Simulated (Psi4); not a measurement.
**CH3Al (SMILES C[Al]): CCSD/cc-pVTZ**

What is the vertical singlet–triplet gap of CH3Al at CCSD/cc-pVTZ? Input form: a Python script.

The results are computed with Psi4 1.11.

1 further run of the same task is left out (set aside as unsound or not needed).

**1. The structure to begin with**

CH3Al has 5 atoms, charge 0, and is taken as a singlet. As SMILES, `C[Al]`. The coordinates come from a PBE0-D4/def2-TZVP relaxation.

Bond lengths: C1–Al2 1.988 Å, C1–H3 1.098 Å, C1–H4 1.098 Å, C1–H5 1.098 Å. Angles: Al2–C1–H3 111.8°, Al2–C1–H4 111.8°, Al2–C1–H5 111.8°, H3–C1–H4 107.1°, H3–C1–H5 107.1°, H4–C1–H5 107.1°.

**2. The energy at CCSD/cc-pVTZ**

Contents of calc.py:

```python
import psi4

psi4.set_memory('2200 MB')
psi4.set_num_threads(1)
psi4.set_output_file('ch3al.out', False)

mol = psi4.geometry("""
0 1
C     -0.24796986    -0.10867815     0.10204521
Al     2.97195338     1.30247483    -1.22308744
H     -0.43603541    -2.13059062    -0.32459826
H     -0.38758283     0.09427844     2.16235691
H     -1.90036528     0.84251550    -0.71671643
units bohr
symmetry c1
""")

options = {'basis': 'cc-pVTZ', 'reference': 'rhf', 'puream': True, 'e_convergence': 1e-09, 'd_convergence': 1e-08, 'scf_type': 'pk', 'num_frozen_docc': 6}
psi4.set_options(options)

E = psi4.energy('ccsd', molecule=mol)
print(f'total energy {E:.8f} hartree = {E * 27.211386:.5f} eV')
```

On the command line:

```
$ python calc.py
```

ch3al.out:

```text
[...]
  Running in c1 symmetry.
[...]
  Nuclear repulsion =   38.261471716125293
[...]
  Multiplicity = 1
[...]
  Nalpha       = 11
  Nbeta        = 11
[...]
    Number of basis functions: 106
[...]
   @RHF iter   1:  -281.42523386525511   -6.71057e-01   4.01607e-03 DIIS/ADIIS
[...]
   @RHF iter  10:  -281.52535312934066   -1.00044e-11   3.69745e-09 DIIS
[...]
    Orbital Energies [Eh]
    ---------------------
    Doubly Occupied:
       1A    -58.473740     2A    -11.181812     3A     -4.885795
       4A     -3.195362     5A     -3.195362     6A     -3.194297
       7A     -0.912603     8A     -0.532930     9A     -0.532928
      10A     -0.471641    11A     -0.278573
[...]
  @RHF Final Energy:  -281.52535312934066
   => Energetics <=
    Nuclear Repulsion Energy =             38.2614717161252926
    One-Electron Energy =                -465.8635643357798131
    Two-Electron Energy =                 146.0767394903138552
    Total Energy =                       -281.5253531293406581
[...]
 Multipole Moments:
 ------------------------------------------------------------------------------------
     Multipole            Electronic (a.u.)      Nuclear  (a.u.)        Total (a.u.)
 ------------------------------------------------------------------------------------
 L = 1.  Multiply by 2.5417464519 to convert [e a0] to [Debye]
 Dipole X            :          4.2804156           -4.5782441           -0.2978285
 Dipole Y            :          1.8759083           -2.0064375           -0.1305291
 Dipole Z            :         -1.7615818            1.8841495            0.1225676
 Magnitude           :                                                    0.3475090
[...]
      * MP2 total energy                      = -281.765613627371238
[...]
      * CCSD total energy                     = -281.793969801995672
```

On the terminal:

```text
total energy -281.79396980 hartree = -7668.00448 eV
```

It took 33 s on 1 thread of Intel Xeon Platinum 8259CL at 2.50GHz (Skylake/Cascade Lake), shared host; peak memory 1.4 GiB.

**3. The triplet, same level**

Contents of run.py:

```python
import psi4

psi4.set_memory('2200 MB')
psi4.set_num_threads(1)
psi4.set_output_file('psi4.out', False)

mol = psi4.geometry("""
0 3
C     -0.131220    -0.057510     0.054000
Al     1.572690     0.689240    -0.647230
H     -0.230740    -1.127460    -0.171770
H     -0.205100     0.049890     1.144270
H     -1.005630     0.445840    -0.379270
units angstrom
symmetry c1
""")

psi4.set_options({
    'basis': 'cc-pVTZ',
    'reference': 'uhf',
    'puream': True,
    'e_convergence': 1e-09,
    'd_convergence': 1e-08,
    'scf_type': 'pk',
    'num_frozen_docc': 6,
    'maxiter': 100,
})

e_tot = psi4.energy('ccsd', molecule=mol)
print(f'ccsd energy: {e_tot:.10f} Eh')
```

On the command line:

```
$ python run.py
```

psi4.out:

```text
[...]
  Running in c1 symmetry.
[...]
  Nuclear repulsion =   38.261471693784713
[...]
  Multiplicity = 3
[...]
  Nalpha       = 12
  Nbeta        = 10
[...]
    Number of basis functions: 106
[...]
   @UHF iter   1:  -281.36563522247133   -6.11458e-01   3.91011e-03 ADIIS/DIIS
[...]
   @UHF iter  13:  -281.47656733264625   -3.06954e-12   4.05012e-09 DIIS
[...]
   @S^2 Observed:                2.007990957E+00
[...]
    Orbital Energies [Eh]
    ---------------------
    Alpha Occupied:
       1A    -58.496184     2A    -11.215049     3A     -4.910650
       4A     -3.226670     5A     -3.221548     6A     -3.219576
       7A     -0.934485     8A     -0.550691     9A     -0.549133
      10A     -0.519675    11A     -0.362025    12A     -0.222131
    Alpha Virtual:
      13A      0.022159    14A      0.101122    15A      0.183861
      16A      0.201820    17A      0.202272    18A      0.233400
      19A      0.249284    20A      0.251640    21A      0.281370
      22A      0.292553    23A      0.303251    24A      0.304231
      25A      0.321300    26A      0.449113    27A      0.454765
[...]
  @UHF Final Energy:  -281.47656733264625
   => Energetics <=
    Nuclear Repulsion Energy =             38.2614716937847135
    One-Electron Energy =                -465.4011924863813192
    Two-Electron Energy =                 145.6631534599503937
    Total Energy =                       -281.4765673326462547
  UHF NO Occupations:
  HONO-2 :   10  A 1.9962089
  HONO-1 :   11  A 1.0000000
[...]
 Multipole Moments:
 ------------------------------------------------------------------------------------
     Multipole            Electronic (a.u.)      Nuclear  (a.u.)        Total (a.u.)
 ------------------------------------------------------------------------------------
 L = 1.  Multiply by 2.5417464519 to convert [e a0] to [Debye]
 Dipole X            :          4.4590378           -4.5782441           -0.1192063
 Dipole Y            :          1.9404967           -2.0064375           -0.0659408
 Dipole Z            :         -1.8452121            1.8841495            0.0389374
 Magnitude           :                                                    0.1416843
[...]
      * MP2 total energy                      = -281.694907215902163
[...]
      * CCSD total energy                     = -281.717844997211273
```

Standard output:

```text
ccsd energy: -281.7178449972 Eh
```

Run time: 89 s. Hardware: 1 thread of Intel Xeon Platinum 8259CL at 2.50GHz (Skylake/Cascade Lake), shared host; peak memory 1.5 GiB.

**4. Summary of results**

Level: CCSD/cc-pVTZ, 6 core orbitals frozen.

| quantity | value |
| --- | --- |
| singlet: total energy | -281.79397 Eh |
| singlet: HOMO energy (Hartree–Fock orbitals) | -7.58 eV |
| singlet: LUMO energy (Hartree–Fock orbitals) | 1.22 eV |
| singlet: HOMO–LUMO gap (Hartree–Fock orbitals) | 8.80 eV |
| singlet: correlation energy (6 core orbitals frozen) | -268.6 mEh |
| singlet: T1 diagnostic | 0.012 |
| triplet: total energy | -281.71784 Eh |
| triplet: HOMO energy (Hartree–Fock orbitals) (highest over α and β) | -6.04 eV |
| triplet: LUMO energy (Hartree–Fock orbitals) (lowest over α and β) | 0.31 eV |
| triplet: correlation energy (6 core orbitals frozen) | -241.3 mEh |
| triplet: ⟨S²⟩ of the reference determinant | 2.008 |
| triplet: T1 diagnostic | 0.025 |
| vertical energy of the triplet above the singlet | 2.071 eV |

At this shape the triplet lies 2.07 eV (200 kJ/mol) above the singlet.
